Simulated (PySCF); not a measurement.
Isomers of C3H5NO, mass 71.037 u with the commonest isotopes. The calculation used PBE0-D3(BJ)/def2-SVP geometry optimisation, gas phase (PySCF 2.14.0). One conformer each, none proved a minimum here; rigid rotors.

Question: Order these by rotational constant C, largest first.
A. `[CH3:1][O:2][C@@H:3]1[CH:4]=[N:5]1` with C1–O2–C3–C4 143°
B. `[CH3:1][CH2:2][N:3]=[C:4]=[O:5]` with C1–C2–N3–C4 -7°
C. `[CH3:1]/[CH:2]=[N:3]\[CH:4]=[O:5]` with C2–N3–C4–O5 -73°
D. `[CH3:1][O:2][CH2:3][C:4]#[N:5]` with C1–O2–C3–C4 -67°
E. `[CH3:1]/[N:2]=[CH:3]/[CH:4]=[O:5]` with N2–C3–C4–O5 180°

Answer: A (3404 MHz), C (3059 MHz), D (2870 MHz), B (2486 MHz), E (2222 MHz).

Question: Order these by rotational constant B, largest first.
A. `[CH3:1][CH2:2][N:3]=[C:4]=[O:5]` with C1–C2–N3–C4 -7°
B. `[CH3:1][O:2][CH2:3][C:4]#[N:5]` with C1–O2–C3–C4 -67° (methoxyacetonitrile)
C. `[CH3:1]/[N:2]=[CH:3]/[CH:4]=[O:5]` with N2–C3–C4–O5 180°
D. `[CH3:1][O:2][C@@H:3]1[CH:4]=[N:5]1` with C1–O2–C3–C4 143°

Answer: D (3720 MHz), B (3401 MHz), A (2842 MHz), C (2335 MHz).

Question: Order these by rotational constant A, smallest first.
A. `[CH3:1][O:2][C@@H:3]1[CH:4]=[N:5]1` with C1–O2–C3–C4 143°
B. `[CH3:1][O:2][CH2:3][C:4]#[N:5]` with C1–O2–C3–C4 -67°
C. `[CH3:1][CH2:2][N:3]=[C:4]=[O:5]` with C1–C2–N3–C4 -7° (ethylisocyanate)
D. `[CH3:1]/[N:2]=[CH:3]/[CH:4]=[O:5]` with N2–C3–C4–O5 180°
E. `[CH3:1]/[CH:2]=[N:3]\[CH:4]=[O:5]` with C2–N3–C4–O5 -73°

Answer: E (11266 MHz), B (12154 MHz), C (15864 MHz), A (17387 MHz), D (35741 MHz).

```tsv
SMILES	point group	Ia (u·Å²)	Ib (u·Å²)	Ic (u·Å²)	κ	μa (D)	μb (D)	μc (D)
CO[C@@H]1C=N1	C1	29.07	135.85	148.46	-0.95	0.11	0.90	0.81
C/N=C/C=O	Cs	14.14	216.43	227.45	-0.99	2.94	0.44	0.01
CCN=C=O	near Cs	31.86	177.84	203.33	-0.95	3.14	0.10	0.06
COCC#N	C1	41.58	148.59	176.09	-0.89	2.51	1.07	1.41
C/C=N\C=O	C1	44.86	135.35	165.20	-0.84	3.33	0.10	1.27
```

Cost: 5 timed runs behind this (PBE0-D3(BJ)/def2-SVP geometry optimisation; inputs of 10 atoms) took 18 to 32 s of wall time each (median 23 s), on one thread of Arm Neoverse V1 or Intel Xeon Platinum 8488C (where recorded). Some hosts were shared, so the times are rough.
